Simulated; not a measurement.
## One elementary step

Start structure (CH10Si2, closed shell), relaxed at PBE0-D4/def2-TZVP:

```xyz
13
angstrom
Si -0.1077 -0.2082 1.0305
H 0.8430 -1.3455 0.9057
H -1.4608 -0.6826 0.6336
H 0.3103 0.8520 0.0717
C -0.1228 0.4574 2.7786
H -0.0340 -1.3066 -2.0359
Si 0.1834 -0.1700 -2.9668
H -0.4284 -0.3172 3.4854
H 0.8698 0.8092 3.0684
H -0.8194 1.2937 2.8692
H 1.5162 0.4323 -2.7137
H 0.1242 -0.6656 -4.3663
H -0.8738 0.8511 -2.7603
```

The step: CH₆Si ([CH3][SiH3]) + SiH₄ → CH₈Si₂ ([CH3][SiH2][SiH3]) + H₂; bonds formed: Si1–Si7, H2–H6; bonds broken: Si1–H2, H6–Si7. Program: an electronic-structure code. Basis: def2-TZVPP and def2-QZVPP. Cores are frozen in the correlated methods. Extrapolation: Hartree–Fock as exp(−7.88 √X), correlation as X^−2.97. Energies below are by CCSD(T) at an estimated basis limit (MP2 extrapolated from triple and quadruple zeta, plus CCSD(T) − MP2 in triple zeta).

Q: What are the electronic barrier and the energy of the step, from the start structure to the end structure? (An estimate is asked for; the value comes from the calculation.)

A: By the calculation: Barrier 74.49 kcal/mol; step energy 5.37 kcal/mol (uphill); reverse barrier, their difference, 69.13 kcal/mol. Barrier and step energy count from the start structure, the reverse barrier from the end structure.

The saddle point: One imaginary mode of 1505i cm⁻¹.
```csv
pair,start (Å),saddle (Å),end (Å)
Si1–Si7,4.01,2.62,2.34
H2–H6,3.07,1.14,0.75
Si1–H2,1.49,1.73,3.75
H6–Si7,1.49,1.88,3.73
```

Zero-point energy (harmonic, PBE0-D4): ZPE is 58.21 kcal/mol at the start and 57.04 kcal/mol at the saddle, so the barrier goes from 74.49 to 73.32 kcal/mol.

T1 diagnostic: at most 0.013.

Labels in which every atom is bracketed show which atoms are joined, not bond orders.

For scale, one of the runs: CCSD(T)/def2-TZVPP, 255 basis functions, launched by `dft run in.yaml --threads 4 --pin off --events-out ev --progress --plain --max-ram 9574MiB`. Time: 110 s of wall clock on 4 CPU threads of an Intel Xeon; the host was shared. Peak host memory: 5.3 GiB.
